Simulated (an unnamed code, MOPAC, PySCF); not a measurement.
Noncovalent pair: C2H2 (SMILES C#C) (first 4 atoms) with C2H2 (SMILES C#C); geometry from B3LYP-D3(BJ)/def2-TZVP, rigid monomers moved along the line of their centres of mass till H4···C6 is 2.45 Å.
(charge 0, multiplicity 1):
| atom | x (Å) | y (Å) | z (Å) |
|---|---|---|---|
| C | 0.0274 | -0.0638 | -1.1616 |
| C | -0.0176 | 0.0086 | 0.0329 |
| H | 0.0669 | -0.1278 | -2.2216 |
| H | -0.0559 | 0.0714 | 1.0955 |
| C | -0.3570 | 0.5060 | 3.5337 |
| C | 0.3470 | -0.4585 | 3.4494 |
| H | -0.9815 | 1.3627 | 3.6123 |
| H | 0.9717 | -1.3156 | 3.3744 |

Counterpoise-corrected where a basis set is named; no monomer relaxation. Rows marked so take none.

Correlated levels freeze the cores. Rows in 6-31G* carry no dispersion term and start afresh at each structure (6-31G* with six Cartesian d functions). The state that PM7 reach isn't checked; PM7 holds dispersion and hydrogen-bond terms.

Codes used: unnamed code (Gaussian basis) for Hartree–Fock, density functionals and correlated methods; MOPAC for PM7 (differences of heats of formation); PySCF for 6-31G* rows, the dispersion terms. Values without a source in brackets are computed.

```csv
level,interaction energy (kcal/mol)
PM7,-0.58
PBE/def2-TZVPPD,-0.68
BP86/6-31G* (no counterpoise),-0.80
r2SCAN-D3(BJ)/def2-TZVPPD,-1.08
PBE0-D3(BJ)/def2-TZVPPD,-1.46
wB97X-V/def2-TZVPPD,-0.99
MP2/aug-cc-pVDZ,-0.67
MP2/aug-cc-pVTZ,-1.12
SCS-MP2/aug-cc-pVDZ,…
```

Task: Some entries are withheld; supply them.

Result: 
- SCS-MP2/aug-cc-pVDZ, interaction energy (kcal/mol): -0.19

The unnamed code is a program for electronic structure.
